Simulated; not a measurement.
Born–Oppenheimer molecular dynamics of C2H4OS (8 atoms, charge 0, multiplicity 1). It starts at the highest image of a converged band, a first-order saddle point between two minima.

These are results of RKS PBE-D4/def2-SVP, not measurements.

```
ensemble                      : NVE (velocity Verlet)
time step                     : 0.5 fs
steps asked                   : 200
starting velocities drawn for : 100 K
seed                          : 10403
```

Frames 1 fs apart, positions in Å, forces in eV/Å.

Velocities at 0.0 fs (Å/ps):

```
S 1.11 0.14 0.97
C -2.92 -3.65 -4.37
C 0.13 1.27 0.57
O -0.20 -0.97 0.60
H 4.12 4.36 -11.43
H -4.09 11.17 -1.74
H 4.49 8.29 14.80
H -3.30 15.53 3.26
```

```xyz
8
Properties=species:S:1:pos:R:3:forces:R:3 time_fs=0.0 energy_less_start_eV=0.000 T=100
S -1.660 0.648 -0.565 0.00 0.01 0.00
C 0.118 0.441 -0.402 0.00 0.00 0.00
C 0.825 -0.835 -0.148 0.00 0.00 0.00
O 0.579 0.517 1.004 0.00 0.00 0.00
H -1.992 -0.502 0.089 0.00 0.00 0.00
H 0.595 1.204 -1.050 0.00 0.00 0.00
H 1.539 0.073 0.821 0.00 0.00 0.00
H 0.089 -1.603 0.195 0.00 0.00 0.00
8
Properties=species:S:1:pos:R:3:forces:R:3 time_fs=1.0 energy_less_start_eV=0.004 T=95
S -1.659 0.648 -0.564 0.00 0.20 -0.12
C 0.115 0.437 -0.406 0.23 0.26 -0.07
C 0.825 -0.834 -0.148 0.09 0.08 -0.07
O 0.579 0.516 1.004 0.08 -0.04 0.00
H -1.987 -0.498 0.077 -0.07 -0.21 0.12
H 0.591 1.215 -1.052 -0.08 -0.20 0.12
H 1.543 0.081 0.836 -0.14 0.08 -0.03
H 0.085 -1.588 0.199 -0.11 -0.17 0.05
8
Properties=species:S:1:pos:R:3:forces:R:3 time_fs=2.0 energy_less_start_eV=0.013 T=83
S -1.658 0.649 -0.563 -0.01 0.35 -0.20
C 0.113 0.434 -0.410 0.40 0.47 -0.10
C 0.825 -0.833 -0.147 0.14 0.12 -0.13
O 0.579 0.515 1.005 0.13 -0.07 0.00
H -1.984 -0.496 0.067 -0.13 -0.38 0.21
H 0.586 1.224 -1.052 -0.12 -0.34 0.20
H 1.546 0.090 0.850 -0.24 0.15 -0.06
H 0.081 -1.574 0.202 -0.18 -0.30 0.09
8
Properties=species:S:1:pos:R:3:forces:R:3 time_fs=3.0 energy_less_start_eV=0.019 T=76
S -1.657 0.649 -0.562 -0.04 0.41 -0.24
C 0.110 0.431 -0.415 0.50 0.58 -0.07
C 0.825 -0.831 -0.147 0.11 0.07 -0.16
O 0.578 0.514 1.006 0.15 -0.08 0.01
H -1.982 -0.498 0.059 -0.16 -0.45 0.24
H 0.580 1.230 -1.050 -0.11 -0.39 0.21
H 1.547 0.101 0.864 -0.27 0.21 -0.08
H 0.075 -1.563 0.207 -0.18 -0.35 0.09
8
Properties=species:S:1:pos:R:3:forces:R:3 time_fs=4.0 energy_less_start_eV=0.019 T=76
S -1.656 0.649 -0.561 -0.11 0.35 -0.21
C 0.108 0.428 -0.419 0.52 0.58 0.03
C 0.826 -0.830 -0.146 0.00 -0.06 -0.16
O 0.578 0.513 1.006 0.11 -0.06 0.02
H -1.981 -0.503 0.053 -0.15 -0.40 0.21
H 0.573 1.232 -1.047 -0.04 -0.35 0.14
H 1.545 0.113 0.877 -0.22 0.25 -0.08
H 0.067 -1.556 0.212 -0.10 -0.31 0.05
8
Properties=species:S:1:pos:R:3:forces:R:3 time_fs=5.0 energy_less_start_eV=0.016 T=80
S -1.655 0.650 -0.560 -0.21 0.20 -0.13
C 0.107 0.426 -0.424 0.47 0.47 0.18
C 0.826 -0.828 -0.146 -0.16 -0.24 -0.14
O 0.579 0.512 1.007 0.00 -0.03 0.04
H -1.982 -0.513 0.049 -0.11 -0.24 0.12
H 0.565 1.231 -1.042 0.07 -0.22 0.02
H 1.542 0.128 0.889 -0.09 0.28 -0.07
H 0.058 -1.551 0.218 0.03 -0.22 -0.02
8
Properties=species:S:1:pos:R:3:forces:R:3 time_fs=6.0 energy_less_start_eV=0.016 T=80
S -1.654 0.650 -0.560 -0.31 -0.01 -0.03
C 0.105 0.424 -0.428 0.37 0.31 0.36
C 0.826 -0.827 -0.146 -0.32 -0.43 -0.11
O 0.579 0.511 1.007 -0.16 0.02 0.06
H -1.984 -0.525 0.046 -0.05 -0.03 0.01
H 0.558 1.228 -1.038 0.20 -0.04 -0.14
H 1.537 0.146 0.901 0.10 0.28 -0.06
H 0.050 -1.548 0.224 0.17 -0.10 -0.10
8
Properties=species:S:1:pos:R:3:forces:R:3 time_fs=7.0 energy_less_start_eV=0.020 T=75
S -1.653 0.651 -0.559 -0.41 -0.20 0.07
C 0.104 0.423 -0.432 0.28 0.14 0.52
C 0.826 -0.826 -0.146 -0.45 -0.58 -0.08
O 0.579 0.510 1.008 -0.33 0.07 0.07
H -1.986 -0.537 0.044 0.02 0.18 -0.09
H 0.553 1.224 -1.034 0.31 0.13 -0.27
H 1.533 0.166 0.912 0.31 0.27 -0.05
H 0.043 -1.547 0.229 0.28 -0.01 -0.17
8
Properties=species:S:1:pos:R:3:forces:R:3 time_fs=8.0 energy_less_start_eV=0.023 T=71
S -1.652 0.652 -0.558 -0.48 -0.35 0.14
C 0.104 0.421 -0.436 0.24 0.04 0.61
C 0.826 -0.826 -0.146 -0.51 -0.65 -0.06
O 0.578 0.509 1.009 -0.45 0.09 0.08
H -1.988 -0.547 0.040 0.07 0.34 -0.17
H 0.551 1.222 -1.033 0.36 0.22 -0.35
H 1.532 0.189 0.923 0.45 0.27 -0.05
H 0.039 -1.545 0.232 0.33 0.04 -0.20
8
Properties=species:S:1:pos:R:3:forces:R:3 time_fs=9.0 energy_less_start_eV=0.017 T=78
S -1.651 0.652 -0.557 -0.53 -0.43 0.17
C 0.103 0.420 -0.439 0.27 0.04 0.61
C 0.825 -0.826 -0.147 -0.49 -0.63 -0.06
O 0.578 0.508 1.010 -0.45 0.06 0.07
H -1.990 -0.554 0.035 0.10 0.43 -0.21
H 0.553 1.222 -1.035 0.34 0.20 -0.32
H 1.536 0.215 0.933 0.45 0.29 -0.05
H 0.038 -1.543 0.233 0.31 0.03 -0.20
8
Properties=species:S:1:pos:R:3:forces:R:3 time_fs=10.0 energy_less_start_eV=0.003 T=96
S -1.651 0.652 -0.557 -0.55 -0.41 0.15
C 0.103 0.419 -0.442 0.37 0.14 0.52
C 0.824 -0.826 -0.147 -0.39 -0.54 -0.07
O 0.577 0.507 1.010 -0.30 0.00 0.05
H -1.991 -0.557 0.028 0.10 0.43 -0.21
H 0.558 1.223 -1.041 0.25 0.07 -0.22
H 1.544 0.243 0.943 0.29 0.33 -0.06
H 0.040 -1.541 0.233 0.23 -0.03 -0.16
8
Properties=species:S:1:pos:R:3:forces:R:3 time_fs=11.0 energy_less_start_eV=-0.014 T=118
S -1.651 0.652 -0.556 -0.53 -0.29 0.10
C 0.103 0.418 -0.445 0.50 0.29 0.38
C 0.823 -0.827 -0.147 -0.24 -0.38 -0.10
O 0.576 0.506 1.011 -0.04 -0.09 0.02
H -1.990 -0.556 0.018 0.08 0.34 -0.16
H 0.565 1.226 -1.048 0.12 -0.11 -0.07
H 1.554 0.275 0.952 0.01 0.38 -0.07
H 0.044 -1.539 0.230 0.09 -0.13 -0.09
```

Of the whole run (100 fs, mean temperature of the second half 157 K): The conserved energy stayed within 0.037 meV per atom of its start (net change 0.0042 meV per atom), so the integration is sound. The system heated up, since it started high on the potential surface and ran downhill. A run of 0.1 ps of so small a system gives no equilibrium averages. The orbitals stay closed-shell, which can raise the energy where a bond breaks towards radicals; this wasn't checked here.

The run took 6 min on 1 thread of Arm Neoverse V2, with other jobs on the host, peak memory 0.25 GiB.
